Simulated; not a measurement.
Solid ammonia was calculated with PBEsol-D3(BJ) (PAW).

Run with plane-wave cutoff 520 eV, 8×8×8 k mesh, Fermi–Dirac smearing 0.01 eV, scalar-relativistic PAW data made under PBE.

Computed at the level's own relaxed cell.

Question: What does this level give for the volume per atom, bulk modulus B0, equilibrium lattice constant a and band gap?

Answer: 
- volume per atom = 7.15 Å³/atom
- bulk modulus B0 = 11.2 GPa
- equilibrium lattice constant a = 4.859 Å
- band gap = 4.52 eV (direct)

Note: the bulk modulus comes from volumes at which shape and atoms were relaxed.

Static lattice: no zero-point or thermal effects.
